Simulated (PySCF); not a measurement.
Consider allyl fluoride, `C=CCF` (C3H5F). Non-hydrogen atoms are numbered in `[CH2:1]=[CH:2][CH2:3][F:4]`.

Energies: M06-2X/def2-TZVP (PySCF, density fitting, integration grid level 3) on PBE0-D3(BJ)/def2-SVP structures. Thermal corrections: PBE0-D3(BJ)/def2-SVP frequencies, unscaled, ideal gas at 298.15 K and 1 bar, quasi-RRHO entropy.

(1) Rank these bonds by dissociation enthalpy, weakest first.
A. C2–H
B. C1–H
C. C3–H
D. C3–F4

Not ranked, since the method can't order them against a listed neighbour: C2–C3 (425 kJ/mol).

(2) For C2–H, what are ΔE (electronic) and ΔG(298 K) of the homolysis?

Answers

(1) C (350 kJ/mol), D (414 kJ/mol), A (451 kJ/mol), B (465 kJ/mol).

(2) ΔE = 481 and ΔG = 414 kJ/mol, beside ΔH = 451 kJ/mol. The radicals are `C=[C]CF` and H•.

Note: the order of C3–F4 and C2–C3 (ΔE differs by -21, ΔH by -11, ΔG by 4 kJ/mol) hangs on zero-point and thermal terms; radicals beside a multiple bond are drawn in one resonance form, and their spin spreads.

Time and hardware: the PySCF run behind this (9 atoms in its input) needed 8.4 min (wall time) on one thread of Arm Neoverse V1, with a peak memory of 0.69 GiB. The host was shared with other jobs, which can slow a run.
